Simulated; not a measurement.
Computed with an electronic-structure code on PBE0-D4/def2-TZVP structures; ΔE is electronic, products minus reactants. CCSD(T)/CBS is the MP2 limit (def2-TZVPP, def2-QZVPP) plus CCSD(T) − MP2 in def2-TZVPP, frozen cores. This one scheme is used for every species. DFT in def2-TZVPP. HSE06 is defined as in plane-wave codes. One conformer a species, not always the lowest.

`[SiH]Cl` + `C#CCOC` → `C[Si]Cl` + `C#CCO`  (formal exchange of groups at the Si–H bond)

`[SiH]Cl`:

```xyz
3

Si   -0.480    0.015    0.672
Cl    0.999    1.096   -0.309
H    -0.519   -1.110   -0.363
```

`C#CCOC`:

Cartesian coordinates in Å:
```
C -0.033 -1.647 2.376
C 0.130 -0.870 1.477
C 0.352 0.083 0.404
O -0.560 -0.135 -0.640
C -0.367 0.775 -1.690
H -0.183 -2.338 3.171
H 0.249 1.106 0.800
H 1.388 -0.016 0.039
H -0.509 1.812 -1.356
H -1.106 0.545 -2.457
H 0.639 0.684 -2.124
```

`C[Si]Cl`:

Z-matrix (Å, degrees):
```
C
Si 1 1.887
H 1 1.093 2 111.6
H 1 1.096 2 110.2 3 121.2
H 1 1.096 2 110.2 3 -121.3
Cl 2 2.093 1 98.3 3 179.9
```

`C#CCO`:

Cartesian coordinates in Å:
```
C 1.147 1.472 0.150
C 0.429 0.514 0.241
C -0.429 -0.663 0.309
O -1.289 -0.793 -0.802
H 1.776 2.327 0.078
H 0.201 -1.554 0.436
H -1.074 -0.597 1.189
H -0.760 -0.707 -1.600
```

CCSD(T)/CBS gives -99.5 kJ/mol.

Q: Another level gave -99.9 kJ/mol. Which?
A. B2PLYP/def2-TZVPP
B. RPA@PBE/def2-TZVPP
C. HSE06/def2-TZVPP
D. BHLYP/def2-TZVPP

A: C. HSE06 -99.9, B2PLYP -95.2, RPA@PBE/def2-TZVPP -83.5, BHLYP -91.1 kJ/mol.

Q: What do rigid-rotor, harmonic-oscillator terms from PBE0-D4/def2-TZVP frequencies (298.15 K, 1 bar) make of the CCSD(T)/CBS value? (Estimate.)

A: The calculation gave: ΔZPE = +3.2 kJ/mol, ΔH = -95.3 kJ/mol, ΔS = 14 J/(mol·K), ΔG = -99.6 kJ/mol.

Largest T1 diagnostic among the species: 0.013.

In def2-TZVPP, CCSD(T) changes the Hartree–Fock value by −11.7 kJ/mol (the triples alone add −1.5 kJ/mol) and MP2 changes it by −19.3 kJ/mol. At CCSD(T), def2-SVP lies +21.9 kJ/mol from the extrapolated value and def2-TZVPP +4.8 kJ/mol.

CCSD(T)/CBS has its own doubt, a few kJ/mol and more with outer-core shells, so smaller differences from it don't rank the levels.

Wall-clock times of runs on species here (3 to 11 atoms): PBE0-D4/def2-TZVPP single point (4 runs), 0.91 to 4.4 s each on 2 to 4 threads; CCSD(T)/def2-QZVPP single point (2 runs), 6 to 16 s each on 2 threads, plus one NVIDIA H100 GPU for one of the runs; CCSD(T)/def2-TZVPP single point (4 runs), 2.2 s to 2 min each on 2 to 4 threads; PBE0-D4/def2-TZVP vibrational analysis (4 runs), 11 s to 1.9 min each on 2 to 4 threads. They ran on AMD EPYC 7R13 or Arm Neoverse V1 (where recorded). Some hosts and some GPUs were shared, and the program was a development build.
